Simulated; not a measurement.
**Smallest direct gap on the k points sampled of B20 (FeSi-type) RuSi at several levels of theory**

No measured value is used here.

| level (code) | value (eV) | cell (Å³/atom) |
|---|---|---|
| LDA+SOC | 0.25 | 13.03 |
| PBE+SOC | 0.26 | 13.03 |
| RPBE | 0.34 | 13.03 |
| PBEsol-D3(BJ) | 0.34 | 12.54 |
| r²SCAN+rVV10 | 0.40 | 12.93 |
| B3LYP (VWN-RPA form) | 1.21 | 13.03 |
| CAM-B3LYP | 3.31 | 13.03 |
| dielectric-dependent PBEsol hybrid | 0.41 | 12.89 |
| HSE06+SOC | 0.74 | 13.03 |
| PBE0+SOC | 1.40 | 13.03 |
| r²SCAN50 | 3.10 | 13.03 |
| Hartree–Fock | 6.71 | 13.03 |

At these levels the smallest gap is indirect and lower: LDA+SOC 0.14, PBE+SOC 0.16, RPBE 0.23, PBEsol-D3(BJ) 0.25, r²SCAN+rVV10 0.30, B3LYP (VWN-RPA form) 1.11, CAM-B3LYP 3.26, dielectric-dependent PBEsol hybrid 0.35, HSE06+SOC 0.67, PBE0+SOC 1.34, r²SCAN50 2.97, Hartree–Fock 6.56 eV. Computed values are for a static lattice. Spin–orbit coupling is included only where a level's name says +SOC; with heavier elements it mostly lowers gaps and can invert bands.  All rows at 13.03 Å³/atom share one published cell, with atoms relaxed with PBEsol; PBEsol-D3(BJ) at the level's own equilibrium cell; r²SCAN+rVV10 at the level's own equilibrium cell; dielectric-dependent PBEsol hybrid at the PBEsol cell. Cutoffs and k meshes differ between the levels. The program's density-functional and Hartree–Fock values are scalar-relativistic unless marked +SOC, with PAW data made under PBE.

The program is a first-principles code.
